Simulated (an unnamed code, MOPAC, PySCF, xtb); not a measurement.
Pair of molecules: NH3 (SMILES N) (first 4 atoms) with NH3 (SMILES N); geometry from B3LYP-D3(BJ)/def2-TZVP, rigid monomers moved along the line of their centres of mass till H2···N5 is 3.13 Å.
(charge 0, multiplicity 1):
| atom | x (Å) | y (Å) | z (Å) |
|---|---|---|---|
| N | -0.2029 | -0.0362 | 0.2507 |
| H | 0.0198 | 0.1317 | 1.2308 |
| H | 0.6132 | -0.4550 | -0.1813 |
| H | -0.3397 | 0.8660 | -0.1911 |
| N | -0.0676 | 0.0904 | 4.3609 |
| H | -0.8901 | -0.4998 | 4.3039 |
| H | 0.6321 | -0.4111 | 4.8958 |
| H | -0.3207 | 0.9176 | 4.8891 |

Counterpoise-corrected where a basis set is named; no monomer relaxation. Rows marked so take none.

Cores are frozen in the correlated methods. CBS(a, b) extrapolates the correlation energy as X⁻³ and adds the Hartree–Fock energy of set b. Rows in STO-3G carry no dispersion term and start afresh at each structure. The state reached by PM3, PM6 isn't checked.

Run with the unnamed code; MOPAC for PM3, PM6 (differences of heats of formation); PySCF for STO-3G rows, the dispersion terms; xtb for the GFN methods. Each number belongs to the level named beside it.

```
level                                  interaction energy (kcal/mol)
-------------------------------------  -----------------------------
PM3                                                            -0.38
PM6                                                            -1.39
GFN2-xTB                                                       -1.22
HF/STO-3G (no counterpoise)                                    -1.10
B3LYP-D3(BJ)/def2-TZVPPD                                       -1.66
PBE0-D3(BJ)/def2-TZVPPD                                        -1.81
wB97X-V/def2-TZVPPD                                            -1.73
SCS-MP2/aug-cc-pVTZ                                                …
CCSD(T)/CBS(aug-cc-pVDZ, aug-cc-pVTZ)                          -1.70
```

**Question.** Some entries are withheld; supply them.

**Answer.** 
- SCS-MP2/aug-cc-pVTZ, interaction energy (kcal/mol): -1.58
